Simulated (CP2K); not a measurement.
# [OF2]+ (SMILES F[O+]F): UHF/3-21G

What is the vertical doublet–quartet gap of [OF2]+ at UHF/3-21G? 

The results are computed with CP2K 2026.2.

14 further runs of the same task are left out: 11 that didn't finish, 3 set aside as unsound or not needed.

### Step 1. Starting point

[OF2]+: 3 atoms, total charge +1, spin state doublet. SMILES: `F[O+]F`. The shape is that of a PBE0-D4/def2-TZVP optimisation.

Bond lengths: F1–O2 1.297 Å, O2–F3 1.297 Å. Angles: F1–O2–F3 108.0°.

### Step 2. A single-point energy at UHF/3-21G

Contents of gas.inp:

```
&GLOBAL
   PROJECT gas
   RUN_TYPE ENERGY
   PRINT_LEVEL MEDIUM
&END

&FORCE_EVAL
   METHOD QUICKSTEP
   &DFT
      BASIS_SET_FILE_NAME ./3_21g.basis
      POTENTIAL_FILE_NAME POTENTIAL
      CHARGE 1
      MULTIPLICITY 2
      UKS T
      &QS
         METHOD GAPW
         EPS_DEFAULT 1.0E-10
      &END
      &MGRID
         CUTOFF 280
         REL_CUTOFF 50
         NGRIDS 4
      &END
      &POISSON
         PERIODIC NONE
         POISSON_SOLVER MULTIPOLE
      &END
      &SCF
         SCF_GUESS ATOMIC
         EPS_SCF 1.0E-06
         MAX_SCF 40
         &OT ON
            MINIMIZER CG
            PRECONDITIONER FULL_SINGLE_INVERSE
            LINESEARCH 3PNT
         &END
         &OUTER_SCF
            EPS_SCF 1.0E-06
            MAX_SCF 10
         &END
      &END
      &XC
         &XC_FUNCTIONAL NONE
         &END
         &HF
            FRACTION 1
            &SCREENING
               EPS_SCHWARZ 1.0E-10
               SCREEN_ON_INITIAL_P F
            &END
            &INTERACTION_POTENTIAL
               POTENTIAL_TYPE COULOMB
            &END
            &MEMORY
               MAX_MEMORY 1050
            &END
         &END
      &END
      &PRINT
         &MOMENTS
            PERIODIC F
            REFERENCE COM
            MAX_MOMENT 1
         &END
         &MO_CUBES
            NLUMO 1
            NHOMO -1
            WRITE_CUBE F
         &END
         &LOWDIN ON
         &END
         &HIRSHFELD OFF
         &END
      &END
   &END
   &SUBSYS
      &CELL
         ABC [angstrom] 8.8 7.8 8
         PERIODIC NONE
      &END
      &COORD
         F      5.320520     3.492890     4.501250
         O      4.400960     4.307110     4.083510
         F      3.479480     3.605710     3.498750
      &END
      &KIND F
         BASIS_SET 3-21G
         POTENTIAL ALL
         LEBEDEV_GRID 194
         RADIAL_GRID 100
      &END
      &KIND O
         BASIS_SET 3-21G
         POTENTIAL ALL
         LEBEDEV_GRID 194
         RADIAL_GRID 100
      &END
   &END
&END
```

The run is started by

```sh
$ OMP_NUM_THREADS=1 cp2k.psmp -i gas.inp > gas.out 2>&1
```

Output:

```text
CP2K| version string:                                       CP2K version 2026.2
[...]
 GLOBAL| Method name                                                        CP2K
[...]
 GLOBAL| Run type                                                         ENERGY
[...]
 DFT| Spin unrestricted (spin-polarized) Kohn-Sham calculation               UKS
 DFT| Multiplicity                                                             2
[...]
 DFT| Charge                                                                   1
[...]
 QS| Method:                                                                GAPW
[...]
 QS| Density cutoff [a.u.]:                                                140.0
[...]
 QS| Relative density cutoff [a.u.]:                                        25.0
[...]
                             - Atoms:                                          3
[...]
                             - Spherical basis functions:                     27
[...]
 Number of electrons:                                                         13
[...]
     1 OT CG       0.64E-01    0.3     0.65247348      -255.2576591234 -2.55E+02
[...]
    38 OT CG       0.36E-01    0.2     0.00000097      -271.5044487721 -3.97E-11
  *** SCF run converged in    38 steps ***
[...]
  Overlap energy of the core charge distribution:               0.00000000000671
  Self energy of the core charge distribution:               -282.03689959746492
  Core Hamiltonian energy:                                    -16.12815386393629
  Hartree energy:                                              42.34833109618221
  Exchange-correlation energy:                                  0.00000000000000
  Hartree-Fock Exchange energy:                               -27.64833443166756
[...]
                     Mulliken Population Analysis
 #  Atom  Element  Kind  Atomic population (alpha,beta) Net charge  Spin moment
       1     F        1         4.373947     4.454588     0.171465    -0.080642
       2     O        2         4.252078     3.090834     0.657088     1.161245
       3     F        1         4.373975     4.454578     0.171447    -0.080603
 # Total charge and spin       13.000000    12.000000     1.000000     1.000000
[...]
  Dipole moment [Debye]
    X=  0.9323818E-03 Y=  0.6745661E+00 Z=  0.7445815E-01  Total=      0.6786636
[...]
 HOMO - LUMO gap [eV] :   18.087694
 ENERGY| Total FORCE_EVAL ( QS ) energy [hartree]           -271.504448772077922
[...]
```

It took 44 s on 1 thread of Arm Neoverse V2, shared host; peak memory 0.34 GiB.

### Step 3. The quartet, same level

Contents of calc.inp:

```
&global
  project calc
  run_type ENERGY
  print_level MEDIUM
&end global

&force_eval
  method QUICKSTEP
  &dft
    basis_set_file_name ./3_21g.basis
    potential_file_name POTENTIAL
    charge 1
    multiplicity 4
    uks T
    &qs
      method GAPW
      eps_default 1.0E-10
    &end qs
    &mgrid
      cutoff 280
      rel_cutoff 50
      ngrids 4
    &end mgrid
    &poisson
      periodic NONE
      poisson_solver MULTIPOLE
    &end poisson
    &scf
      scf_guess ATOMIC
      eps_scf 1.0E-06
      max_scf 40
      &ot
        minimizer CG
        preconditioner FULL_SINGLE_INVERSE
        linesearch 3PNT
      &end ot
      &outer_scf
        eps_scf 1.0E-06
        max_scf 10
      &end outer_scf
    &end scf
    &xc
      &xc_functional NONE
      &end xc_functional
      &hf
        fraction 1
        &screening
          eps_schwarz 1.0E-10
        &end screening
        &memory
          max_memory 1050
        &end memory
      &end hf
    &end xc
    &print
      &moments
        periodic F
        reference COM
        max_moment 1
      &end moments
      &mo_cubes
        nlumo 1
        nhomo -1
        write_cube F
      &end mo_cubes
      &lowdin ON
      &end lowdin
      &hirshfeld OFF
      &end hirshfeld
    &end print
  &end dft
  &subsys
    &cell
      abc 8.8 7.8 8
      periodic NONE
    &end cell
    &coord
      F      0.920200    -0.309010     0.473410
      O      0.000640     0.505210     0.055670
      F     -0.920840    -0.196190    -0.529090
    &end coord
    &topology
      &center_coordinates
      &end center_coordinates
    &end topology
    &kind F
      basis_set 3-21G
      potential ALL
      lebedev_grid 194
      radial_grid 100
    &end kind
    &kind O
      basis_set 3-21G
      potential ALL
      lebedev_grid 194
      radial_grid 100
    &end kind
  &end subsys
&end force_eval
```

The run is started by

```sh
$ OMP_NUM_THREADS=1 cp2k.psmp calc.inp > calc.out
```

Output:

```text
CP2K| version string:                                       CP2K version 2026.2
[...]
 GLOBAL| Method name                                                        CP2K
[...]
 GLOBAL| Run type                                                         ENERGY
[...]
 DFT| Spin unrestricted (spin-polarized) Kohn-Sham calculation               UKS
 DFT| Multiplicity                                                             4
[...]
 DFT| Charge                                                                   1
[...]
 QS| Method:                                                                GAPW
[...]
 QS| Density cutoff [a.u.]:                                                140.0
[...]
 QS| Relative density cutoff [a.u.]:                                        25.0
[...]
                             - Atoms:                                          3
[...]
                             - Spherical basis functions:                     27
[...]
 Number of electrons:                                                         14
[...]
     1 OT CG       0.64E-01    0.3     0.61099797      -260.0247798082 -2.60E+02
[...]
    37 OT CG       0.26E-01    0.2     0.00000100      -271.2960494001 -2.21E-11
  *** SCF run converged in    37 steps ***
[...]
  Overlap energy of the core charge distribution:               0.00000000000671
  Self energy of the core charge distribution:               -282.03689959746492
  Core Hamiltonian energy:                                    -15.26324827212154
  Hartree energy:                                              41.87776883775776
  Exchange-correlation energy:                                  0.00000000000000
  Hartree-Fock Exchange energy:                               -27.81187253492308
[...]
                     Mulliken Population Analysis
 #  Atom  Element  Kind  Atomic population (alpha,beta) Net charge  Spin moment
       1     F        1         4.899273     3.762784     0.337943     1.136488
       2     O        2         4.201479     3.474384     0.324137     0.727095
       3     F        1         4.899248     3.762831     0.337920     1.136417
 # Total charge and spin       14.000000    11.000000     1.000000     3.000000
[...]
  Dipole moment [Debye]
    X= -0.3207620E-03 Y= -0.3392326E+00 Z= -0.3733331E-01  Total=      0.3412808
[...]
 HOMO - LUMO gap [eV] :   15.901538
 ENERGY| Total FORCE_EVAL ( QS ) energy [hartree]           -271.296049400092670
[...]
```

It took 88 s on 1 thread of Arm Neoverse V2, shared host; peak memory 0.34 GiB.

### Step 4. Summary of results

Level: UHF/3-21G.

```
                                        quantity          value
                           doublet: total energy  -271.50445 Eh
     doublet: HOMO energy (highest over α and β)      -28.48 eV
      doublet: LUMO energy (lowest over α and β)      -10.39 eV
                                   doublet: ⟨S²⟩          0.809
                           quartet: total energy  -271.29605 Eh
     quartet: HOMO energy (highest over α and β)      -22.03 eV
      quartet: LUMO energy (lowest over α and β)      -10.90 eV
                                   quartet: ⟨S²⟩          3.786
vertical energy of the quartet above the doublet       5.671 eV
```

**Reading.** At this shape the quartet lies 5.67 eV (547 kJ/mol) above the doublet.
